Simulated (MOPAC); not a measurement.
# CH4O2 (methanediol): PM7

What is the vertical ionisation energy of CH4O2 (methanediol) at PM7? 

Program for the calculation: MOPAC 23.2.5.

6 further runs of the same task are left out: 6 set aside as unsound or not needed.

## 1. Starting point

CH4O2: 7 atoms, total charge 0, spin state singlet. SMILES: `OCO`. The shape was relaxed beforehand at PM7. 

Bond lengths: O1–C2 1.400 Å, C2–O3 1.399 Å, O1–H4 0.972 Å, C2–H5 1.104 Å, C2–H6 1.107 Å, O3–H7 0.973 Å. Angles: O1–C2–O3 111.9°, O1–C2–H5 110.1°, O1–C2–H6 104.6°, O3–C2–H5 110.2°, O3–C2–H6 104.6°, C2–O1–H4 113.2°, C2–O3–H7 113.2°, H5–C2–H6 115.4°.

## 2. The harmonic vibrations at PM7

Contents of mol.mop:

```
PM7 FORCE THERMO AUX(PRECISION=9) THREADS=1
frequencies of CH4O2

O     -1.157004 1    -0.376346 1    -0.151003 1
C     -0.054794 1     0.328469 1     0.346086 1
O      1.120614 1    -0.427617 1     0.279592 1
H     -1.039130 1    -0.673550 1    -1.069268 1
H      0.069479 1     1.275976 1    -0.206474 1
H     -0.257517 1     0.434204 1     1.429159 1
H      1.353314 1    -0.695081 1    -0.625986 1
```

Started as:

```
$ mopac mol.mop
```

mol.out:

```text
MOPAC v23.2.5
PM7 CALCULATION RESULTS

 *  PM7        - The PM7 Hamiltonian to be used
 *  FORCE      - FORCE CALCULATION SPECIFIED
 *  THREADS=1  - MULTI-THREADING NOT USED
 *  AUX        - OUTPUT AUXILIARY INFORMATION
 *  THERMO     - THERMODYNAMIC QUANTITIES TO BE CALCULATED
PM7 FORCE THERMO AUX(PRECISION=9) THREADS=1
 frequencies of CH4O2

   ATOM   CHEMICAL          X               Y               Z
  NUMBER   SYMBOL      (ANGSTROMS)     (ANGSTROMS)     (ANGSTROMS)

     1       O         -1.15700400  *  -0.37634600  *  -0.15100300  *
     2       C         -0.05479400  *   0.32846900  *   0.34608600  *
     3       O          1.12061400  *  -0.42761700  *   0.27959200  *
     4       H         -1.03913000  *  -0.67355000  *  -1.06926800  *
     5       H          0.06947900  *   1.27597600  *  -0.20647400  *
     6       H         -0.25751700  *   0.43420400  *   1.42915900  *
     7       H          1.35331400  *  -0.69508100  *  -0.62598600  *

          CARTESIAN COORDINATES

    NO.       ATOM           X           Y           Z

     1         O         -1.1570     -0.3763     -0.1510
     2         C         -0.0548      0.3285      0.3461
     3         O          1.1206     -0.4276      0.2796
     4         H         -1.0391     -0.6736     -1.0693
     5         H          0.0695      1.2760     -0.2065
     6         H         -0.2575      0.4342      1.4292
     7         H          1.3533     -0.6951     -0.6260

           Empirical Formula: C H4 O2  =     7 atoms

      MOLECULAR POINT GROUP   :   Cs

      RHF CALCULATION, NO. OF DOUBLY OCCUPIED LEVELS = 10

          HEAT OF FORMATION =     -94.895983 KCALS/MOLE

          CARTESIAN COORDINATE DERIVATIVES

   NUMBER  ATOM         X            Y            Z

     1       O     -0.044610     0.041021    -0.007811
     2       C      0.066501    -0.012897    -0.002569
     3       O      0.003849     0.006279     0.006668
     4       H      0.006461    -0.018928     0.002944
     5       H      0.004240     0.013023     0.006557
     6       H     -0.016867    -0.014369    -0.001983
     7       H     -0.019576    -0.014130    -0.003808

 DIPOLE           X         Y         Z       TOTAL
 POINT-CHG.     0.455    -0.618     2.019     2.160
 HYBRID        -0.347     0.523     0.481     0.791
 SUM            0.108    -0.095     2.500     2.504

          GRADIENT NORM =   0.10079

          MOLECULAR WEIGHT =   48.04

          ROTATIONAL CONSTANTS IN CM(-1)

          A =    1.37169097   B =    0.34656706   C =    0.30308118

           PRINCIPAL MOMENTS OF INERTIA IN UNITS OF 10**(-40)*GRAM-CM**2

          A =       20.4075   B =       80.7715   C =       92.3606

          ORIENTATION OF MOLECULE IN FORCE CALCULATION

    NO.       ATOM         X         Y         Z

     1          O      -1.0887   -0.4602   -0.0296
     2          C       0.3109   -0.4602   -0.0296
     3          O       0.8322    0.8382   -0.0296
     4          H      -1.4716    0.0203    0.7240
     5          H       0.6897   -1.0233    0.8411
     6          H       0.5892   -0.8725   -1.0184
     7          H       0.5591    1.3606    0.7439

    FIRST DERIVATIVES WILL BE USED IN THE CALCULATION OF SECOND DERIVATIVES

          ESTIMATED TIME TO COMPLETE CALCULATION =        0.33 SECONDS

    FOR POINT-GROUP Cs   THERE ARE   2 UNIQUE SYMMETRY FUNCTIONS.

 STEP:   1 TIME =     0.00 SECS, INTEGRAL =      0.00 TIME LEFT: 172800.00
 STEP:   2 TIME =     0.01 SECS, INTEGRAL =      0.01 TIME LEFT: 172799.99
 STEP:   3 TIME =     0.00 SECS, INTEGRAL =      0.01 TIME LEFT: 172799.99
 STEP:   4 TIME =     0.00 SECS, INTEGRAL =      0.01 TIME LEFT: 172799.99
 STEP:   5 TIME =     0.01 SECS, INTEGRAL =      0.02 TIME LEFT: 172799.98
 STEP:   6 TIME =     0.00 SECS, INTEGRAL =      0.02 TIME LEFT: 172799.98
 STEP:   7                       INTEGRAL =      0.02 TIME LEFT: 172799.98
 STEP:   8                       INTEGRAL =      0.02 TIME LEFT: 172799.98
 STEP:   9                       INTEGRAL =      0.02 TIME LEFT: 172799.98
 STEP:  10 TIME =     0.00 SECS, INTEGRAL =      0.02 TIME LEFT: 172799.98
 STEP:  11 TIME =     0.01 SECS, INTEGRAL =      0.02 TIME LEFT: 172799.98
 STEP:  12 TIME =     0.00 SECS, INTEGRAL =      0.02 TIME LEFT: 172799.98
 STEP:  13 TIME =     0.01 SECS, INTEGRAL =      0.03 TIME LEFT: 172799.97
 STEP:  14 TIME =     0.00 SECS, INTEGRAL =      0.03 TIME LEFT: 172799.97
 STEP:  15 TIME =     0.01 SECS, INTEGRAL =      0.04 TIME LEFT: 172799.96
 STEP:  16 TIME =     0.00 SECS, INTEGRAL =      0.04 TIME LEFT: 172799.96
 STEP:  17 TIME =     0.01 SECS, INTEGRAL =      0.05 TIME LEFT: 172799.95
 STEP:  18 TIME =     0.00 SECS, INTEGRAL =      0.05 TIME LEFT: 172799.95
 STEP:  19                       INTEGRAL =      0.05 TIME LEFT: 172799.95
 STEP:  20                       INTEGRAL =      0.05 TIME LEFT: 172799.95
 STEP:  21                       INTEGRAL =      0.05 TIME LEFT: 172799.95

(To convert to Hartree/Bohr^2, multiply by (10^(-21) x N x a0^2)/(4.184 x 627.51) =  0.0642)

           FORCE MATRIX IN MILLIDYNES/ANGSTROM

                  O  1       C  2       O  3       H  4       H  5       H  6
 ------------------------------------------------------------------------------
     O    1   8.268573
     C    2   4.335979  12.457235
     O    3   1.164589   4.348489   8.268573
     H    4   3.954796   1.011687   0.108409   4.534421
     H    5   0.719163   3.198275   0.718616   0.076535   4.071179
     H    6   0.729442   3.284213   0.729061   0.112516   0.406941   4.149685
     H    7   0.108823   1.012107   3.954363   0.046598   0.076576   0.112364

                  H  7
 ------------------
     H    7   4.534421

          HEAT OF FORMATION =     -94.895983 KCALS/MOLE

          ZERO POINT ENERGY      30.340 KCAL/MOL

         NOTE: SYSTEM IS NOT A GROUND STATE, THEREFORE ZERO POINT
         ENERGY IS NOT MEANINGFULL. ZERO POINT ENERGY PRINTED
         DOES NOT INCLUDE THE  1 IMAGINARY FREQUENCIES

           NORMAL COORDINATE ANALYSIS (Total motion = 1 Angstrom)

   Root No.       1         2         3         4         5         6         7         8

                 1 A"      1 A'      2 A'      3 A'      2 A"      4 A'      3 A"      4 A"

                 -90.7     311.0     478.8     934.4    1058.4    1091.3    1181.4    1216.8

           1    0.0015   -0.0010   -0.0686    0.0333   -0.0278    0.0970   -0.0858    0.0130
           2   -0.0302   -0.0195   -0.1057    0.0082   -0.0061    0.0032    0.0050   -0.0077
           3    0.0088    0.0296    0.0023   -0.0086    0.0004    0.0246   -0.0167   -0.0242
           4    0.0060    0.0009   -0.0632   -0.0085    0.0229   -0.0659    0.1212   -0.0616
[... 15 lines of this table left out ...]
          20   -0.1434    0.0943    0.1076    0.1247    0.1399    0.0545   -0.0065    0.1923
          21    0.2561   -0.1778   -0.0425   -0.0961   -0.0906   -0.0506   -0.0141   -0.0909

   Root No.       9        10        11        12        13        14        15

                 5 A'      5 A"      6 A'      7 A'      8 A'      6 A"      9 A'

                1307.0    1344.7    1354.5    2633.1    2687.7    2800.1    2823.9

           1   -0.0083    0.0004    0.0167   -0.0019    0.0030   -0.0115    0.0120
           2    0.0025    0.0124   -0.0160    0.0013    0.0002    0.0129   -0.0113
           3    0.0031    0.0121   -0.0245   -0.0005    0.0008    0.0196   -0.0177
           4    0.0419   -0.0412   -0.0322   -0.0078    0.0174   -0.0052    0.0041
[... 15 lines of this table left out ...]
          20    0.0190   -0.1224   -0.2338   -0.0177   -0.0192    0.2940    0.2774
          21   -0.0151    0.0531    0.1135   -0.0262   -0.0263    0.3413    0.3177

           MASS-WEIGHTED COORDINATE ANALYSIS (NORMAL COORDINATES)

   Root No.       1         2         3         4         5         6         7         8

                 1 A"      1 A'      2 A'      3 A'      2 A"      4 A'      3 A"      4 A"

                 -90.7     311.0     478.8     934.4    1058.4    1091.3    1181.4    1216.8

           1    0.0090   -0.0069   -0.3125    0.2508   -0.2158    0.4613   -0.3877    0.0927
           2   -0.1804   -0.1316   -0.4814    0.0617   -0.0473    0.0154    0.0225   -0.0550
           3    0.0522    0.2000    0.0106   -0.0647    0.0031    0.1170   -0.0756   -0.1730
           4    0.0312    0.0051   -0.2491   -0.0553    0.1540   -0.2718    0.4746   -0.3816
[... 15 lines of this table left out ...]
          20   -0.2147    0.1602    0.1229    0.2354    0.2726    0.0651   -0.0074    0.3453
          21    0.3833   -0.3020   -0.0486   -0.1815   -0.1766   -0.0604   -0.0159   -0.1632

   Root No.       9        10        11        12        13        14        15

                 5 A'      5 A"      6 A'      7 A'      8 A'      6 A"      9 A'

                1307.0    1344.7    1354.5    2633.1    2687.7    2800.1    2823.9

           1   -0.0508    0.0027    0.1142   -0.0111    0.0179   -0.0683    0.0753
           2    0.0155    0.0937   -0.1096    0.0076    0.0011    0.0763   -0.0709
           3    0.0189    0.0912   -0.1672   -0.0029    0.0050    0.1161   -0.1106
           4    0.2212   -0.2701   -0.1907   -0.0404    0.0904   -0.0267    0.0220
[... 15 lines of this table left out ...]
          20    0.0291   -0.2324   -0.4008   -0.0265   -0.0289    0.4370    0.4361
          21   -0.0231    0.1009    0.1945   -0.0390   -0.0396    0.5074    0.4994

          DESCRIPTION OF VIBRATIONS

 VIBRATION          1    1A"         ATOM PAIR     ENERGY CONTRIBUTION    RADIAL
 FREQUENCY           -90.65         O 3 -- H 7         +37.6% (-99.9%)      0.0%
 TRANSITION DIPOLE   0.7361         O 1 -- H 4         +37.5% (-99.9%)      0.2%
 TRAVEL (Ang.)       0.0000         C 2 -- O 3          +9.2% (-78.9%)      1.1%
 REDUCED MASS        0.4734         O 1 -- C 2          +9.2% (-78.9%)      1.1%
 EFFECTIVE MASS      3.5766
 FORCE CONSTANT     -0.0023

 VIBRATION          2    1A'         ATOM PAIR     ENERGY CONTRIBUTION    RADIAL
 FREQUENCY           311.05         O 1 -- C 2         +26.4% ( 82.7%)      0.1%
 TRANSITION DIPOLE   1.1803         C 2 -- O 3         +26.4% ( 82.7%)      0.1%
 TRAVEL (Ang.)       0.6841         C 2 -- H 5         +15.9% ( 64.3%)     94.7%
 REDUCED MASS        0.4633         C 2 -- H 6         +14.2% ( 60.6%)     99.5%
 EFFECTIVE MASS      7.9638
 FORCE CONSTANT      0.0264

 VIBRATION          3    2A'         ATOM PAIR     ENERGY CONTRIBUTION    RADIAL
 FREQUENCY           478.77         C 2 -- O 3         +23.2% (105.6%)      0.5%
 TRANSITION DIPOLE   0.8437         O 1 -- C 2         +23.2% (105.5%)      0.6%
 TRAVEL (Ang.)       0.1886         C 2 -- H 6         +17.5% ( 91.7%)     26.8%
 REDUCED MASS        3.9575         C 2 -- H 5         +16.5% ( 88.9%)     34.3%
 EFFECTIVE MASS     18.3716
 FORCE CONSTANT      0.5345

 VIBRATION          4    3A'         ATOM PAIR     ENERGY CONTRIBUTION    RADIAL
 FREQUENCY           934.38         C 2 -- H 6         +30.0% ( 77.9%)     21.5%
 TRANSITION DIPOLE   0.3884         C 2 -- H 5         +25.2% ( 71.4%)      6.7%
 TRAVEL (Ang.)       0.3497         O 1 -- C 2         +12.1% ( 49.4%)     32.3%
 REDUCED MASS        0.5903         C 2 -- O 3         +12.1% ( 49.4%)     32.3%
 EFFECTIVE MASS      5.0041         O 3 -- H 7         +10.3% ( 45.7%)      1.3%
 FORCE CONSTANT      0.3036         O 1 -- H 4         +10.3% ( 45.7%)      1.3%

 VIBRATION          5    2A"         ATOM PAIR     ENERGY CONTRIBUTION    RADIAL
 FREQUENCY          1058.44         C 2 -- H 6         +39.6% ( 72.7%)      0.0%
 TRANSITION DIPOLE   0.7915         O 3 -- H 7         +16.1% ( 46.4%)      0.0%
 TRAVEL (Ang.)       0.4212         O 1 -- H 4         +16.1% ( 46.4%)      0.0%
 REDUCED MASS        0.3591         C 2 -- H 5         +14.7% ( 44.3%)      0.0%
 EFFECTIVE MASS      2.8245
 FORCE CONSTANT      0.2370

 VIBRATION          6    4A'         ATOM PAIR     ENERGY CONTRIBUTION    RADIAL
 FREQUENCY          1091.29         C 2 -- O 3         +26.1% ( 71.9%)     62.8%
 TRANSITION DIPOLE   0.9062         O 1 -- C 2         +26.1% ( 71.9%)     62.7%
 TRAVEL (Ang.)       0.1451         C 2 -- H 5         +17.1% ( 58.2%)     81.3%
 REDUCED MASS        2.9344         C 2 -- H 6         +15.4% ( 55.2%)      0.2%
 EFFECTIVE MASS     11.3631
 FORCE CONSTANT      2.0590

 VIBRATION          7    3A"         ATOM PAIR     ENERGY CONTRIBUTION    RADIAL
 FREQUENCY          1181.37         C 2 -- H 5         +26.4% ( 68.4%)      0.0%
 TRANSITION DIPOLE   1.2829         O 1 -- C 2         +24.8% ( 66.4%)     88.7%
 TRAVEL (Ang.)       0.1614         C 2 -- O 3         +24.8% ( 66.4%)     88.7%
 REDUCED MASS        2.1924         C 2 -- H 6         +15.9% ( 53.2%)      0.0%
 EFFECTIVE MASS      9.0239
 FORCE CONSTANT      1.8028

 VIBRATION          8    4A"         ATOM PAIR     ENERGY CONTRIBUTION    RADIAL
 FREQUENCY          1216.76         C 2 -- H 5         +30.3% ( 66.1%)      0.0%
 TRANSITION DIPOLE   0.5238         O 3 -- H 7         +17.5% ( 50.2%)     19.1%
 TRAVEL (Ang.)       0.2708         O 1 -- H 4         +17.5% ( 50.2%)     19.2%
 REDUCED MASS        0.7556         O 1 -- C 2         +12.6% ( 42.5%)     76.0%
 EFFECTIVE MASS      3.9988         C 2 -- O 3         +12.6% ( 42.5%)     76.0%
 FORCE CONSTANT      0.6591

 VIBRATION          9    5A'         ATOM PAIR     ENERGY CONTRIBUTION    RADIAL
 FREQUENCY          1306.97         C 2 -- H 5         +42.3% ( 67.2%)      2.3%
 TRANSITION DIPOLE   0.1166         C 2 -- H 6         +36.2% ( 62.2%)      3.1%
 TRAVEL (Ang.)       0.2806         C 2 -- O 3         +10.3% ( 33.1%)     37.5%
 REDUCED MASS        0.6551         O 1 -- C 2         +10.3% ( 33.1%)     37.4%
 EFFECTIVE MASS      2.5933
 FORCE CONSTANT      0.6593

 VIBRATION         10    5A"         ATOM PAIR     ENERGY CONTRIBUTION    RADIAL
 FREQUENCY          1344.72         C 2 -- H 6         +44.7% ( 68.3%)      0.0%
 TRANSITION DIPOLE   0.5873         C 2 -- H 5         +27.9% ( 54.0%)      0.0%
 TRAVEL (Ang.)       0.3442         O 3 -- H 7          +7.4% ( 27.8%)      9.2%
 REDUCED MASS        0.4232         O 1 -- H 4          +7.4% ( 27.8%)      9.3%
 EFFECTIVE MASS      2.2006
 FORCE CONSTANT      0.4509

 VIBRATION         11    6A'         ATOM PAIR     ENERGY CONTRIBUTION    RADIAL
 FREQUENCY          1354.51         O 1 -- H 4         +24.3% ( 51.6%)     19.8%
 TRANSITION DIPOLE   0.1688         O 3 -- H 7         +24.2% ( 51.6%)     19.6%
 TRAVEL (Ang.)       0.2607         O 1 -- C 2         +14.3% ( 39.6%)     20.8%
 REDUCED MASS        0.7324         C 2 -- O 3         +14.3% ( 39.6%)     20.8%
 EFFECTIVE MASS      3.9934         C 2 -- H 6         +13.1% ( 37.9%)     85.7%
 FORCE CONSTANT      0.7917

 VIBRATION         12    7A'         ATOM PAIR     ENERGY CONTRIBUTION    RADIAL
 FREQUENCY          2633.07         C 2 -- H 5         +72.2% ( 87.7%)     99.5%
 TRANSITION DIPOLE   0.3266         C 2 -- H 6         +25.3% ( 51.9%)     95.6%
 TRAVEL (Ang.)       0.2047         C 2 -- O 3          +1.0% ( 10.4%)      1.2%
 REDUCED MASS        0.6110         O 1 -- C 2          +1.0% ( 10.4%)      1.1%
 EFFECTIVE MASS      1.4649
 FORCE CONSTANT      2.4959

 VIBRATION         13    8A'         ATOM PAIR     ENERGY CONTRIBUTION    RADIAL
 FREQUENCY          2687.69         C 2 -- H 6         +74.4% ( 85.3%)     98.6%
 TRANSITION DIPOLE   0.3414         C 2 -- H 5         +24.1% ( 48.5%)     90.1%
 TRAVEL (Ang.)       0.2065         C 2 -- O 3          +0.5% (  7.1%)     16.1%
 REDUCED MASS        0.5883         O 1 -- C 2          +0.5% (  7.1%)     16.2%
 EFFECTIVE MASS      1.2099
 FORCE CONSTANT      2.5039

 VIBRATION         14    6A"         ATOM PAIR     ENERGY CONTRIBUTION    RADIAL
 FREQUENCY          2800.11         O 3 -- H 7         +50.1% ( 71.1%)     98.8%
 TRANSITION DIPOLE   0.8020         O 1 -- H 4         +49.5% ( 70.7%)     98.9%
 TRAVEL (Ang.)       0.2254         O 1 -- C 2          +0.2% (  4.3%)      6.9%
 REDUCED MASS        0.4740         C 2 -- O 3          +0.2% (  4.2%)      7.7%
 EFFECTIVE MASS      1.3252
 FORCE CONSTANT      2.1898

 VIBRATION         15    9A'         ATOM PAIR     ENERGY CONTRIBUTION    RADIAL
 FREQUENCY          2823.91         O 1 -- H 4         +49.6% ( 70.1%)     98.6%
 TRANSITION DIPOLE   1.3517         O 3 -- H 7         +49.0% ( 69.7%)     98.5%
 TRAVEL (Ang.)       0.2268         C 2 -- H 6          +0.8% (  9.1%)     98.7%
 REDUCED MASS        0.4644         C 2 -- O 3          +0.2% (  4.5%)     39.9%
 EFFECTIVE MASS      1.3441
 FORCE CONSTANT      2.1818

      SYMMETRY NUMBER FOR POINT-GROUP Cs  =  1

          SYSTEM IS A GROUND STATE

 frequencies of CH4O2

          MOLECULE IS NOT LINEAR

          THERE ARE 15 GENUINE VIBRATIONS IN THIS SYSTEM
          THIS THERMODYNAMICS CALCULATION IS LIMITED TO
          MOLECULES WHICH HAVE NO INTERNAL ROTATIONS

                    CALCULATED THERMODYNAMIC PROPERTIES
                                          *
   TEMP. (K)   PARTITION FUNCTION   H.O.F.    ENTHALPY  HEAT CAPACITY ENTROPY
                                   KCAL/MOL   CAL/MOLE    CAL/K/MOL  CAL/K/MOL

 298.00  VIB.     0.4165D+01                   981.0481     6.7711     6.1272
         ROT.     0.1392D+05                   888.2803     2.9808    21.9407
         INT.     0.5797D+05                  1869.3284     9.7519    28.0680
         TRA.     0.3219D+27                  1480.4672     4.9680    37.5305
         TOT.                      -94.896    3349.7956    14.7199    65.5985

[... 123 lines of this table left out ...]
         TRA.     0.5006D+27                  1987.2043     4.9680    38.9930
         TOT.                      -93.247    4998.5166    17.6135    70.3357

   *: NOTE: HEATS OF FORMATION ARE RELATIVE TO THE
            ELEMENTS IN THEIR STANDARD STATE AT 298K
              (=  Standard Enthalpy of Formation).

            Hvib:  Zero-point energy is not included.
                   frequencies of less than zero cm-1 are not included.
            Hrot = (3/2)RT
            Htra = (3/2)RT + pV = (5/2)RT

            Heat capacity is Cp, not Cv

           FORCE CONSTANT IN CARTESIAN COORDINATES (Millidynes/A)

    ATOM   CHEMICAL       X               Y               Z
   NUMBER   SYMBOL  FORCE CONSTANT  FORCE CONSTANT  FORCE CONSTANT

      1       O        6.762963        1.769751        3.269835
      2       C        7.244414        7.355048        6.936985
      3       O        2.095233        6.438453        3.268863
      4       H        1.726834        1.050273        2.501050
      5       H        1.193606        1.632333        2.600521
      6       H        1.017613        1.256545        3.212015
      7       H        0.545333        2.230752        2.502072

 *                    *
 * JOB ENDED NORMALLY *
 *                    *

 TOTAL JOB TIME:             0.09 SECONDS

 == MOPAC DONE ==
```

It took 0.12 s on 1 thread of AMD EPYC 7R43 (Zen 3), shared host.

[end of part 1 of 2]
